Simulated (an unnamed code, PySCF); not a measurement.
Species: sum formula H4B2O (charge 0, singlet). 
Geometry from a B3LYP-D3(BJ)/def2-TZVP (unnamed code) optimisation:
```xyz
7

O      0.0000     0.0000     0.0000
B     -1.1648    -0.6508     0.0037
H     -1.6766    -0.9097    -1.0426
H     -1.6484    -0.9481     1.0533
B      1.1648     0.6508    -0.0037
H      1.1514     1.8438     0.0183
H      2.1736     0.0140    -0.0289
```


Property: enthalpy of formation at 298 K (from the atomisation energy, B3LYP-D3(BJ)/def2-TZVP harmonic zero-point and thermal terms from PySCF, and the atoms' enthalpies of formation in the G2/97 table, which holds older values for B and Si; no spin-orbit terms, and no core term in the frozen-core levels), in kcal/mol. Cores are frozen in the correlated levels unless marked. Open shells are spin-unrestricted. No spin-orbit coupling. Non-relativistic. The coupled-cluster limit lacks core correlation, which all-electron functionals hold. CBS marks a two-point X^-3 extrapolation of the correlation energy; Hartree-Fock from the larger set. The bracket is a focal-point correction in the basis named.

| level | program | enthalpy of formation at 298 K (kcal/mol) | minus last row |
|---|---|---|---|
| HF/aug-cc-pVQZ | unnamed code | 66.9 | 131.2 |
| HF/cc-pVQZ | unnamed code | 66.7 | 131.0 |
| PBE-D4/def2-TZVPD | unnamed code + dftd4 | -74.7 | -10.4 |
| revPBE-D4/def2-TZVPD | unnamed code + dftd4 | -59.4 | 4.9 |
| r2SCAN/def2-TZVPD | unnamed code | -71.2 | -6.9 |
| M06-2X/def2-TZVPD | PySCF | -72.9 | -8.6 |
| HSE06-D3(BJ)/def2-TZVPD | unnamed code + dftd3 | -66.2 | -1.9 |
| HSE06/def2-TZVPD | unnamed code | -65.1 | -0.8 |
| CAM-B3LYP-D3(BJ)/def2-TZVPD | unnamed code + dftd3 | -75.4 | -11.1 |
| B2GP-PLYP-D3(BJ)/def2-TZVPD | unnamed code + dftd3 | -64.0 | 0.3 |
| RPA@PBE/cc-pVTZ | unnamed code | -24.6 | 39.7 |
| RPA@PBE/cc-pVQZ | unnamed code | -31.7 | 32.6 |
| MP2/cc-pVDZ | unnamed code | -31.3 | 33.0 |
| CCSD(T)/cc-pwCVTZ | unnamed code | -52.2 | 12.1 |
| RI-MP2/CBS(aug-cc-pVTZ,aug-cc-pVQZ)+[CCSD(T)-MP2]/aug-cc-pVTZ | unnamed code | -64.3 | 0.0 |
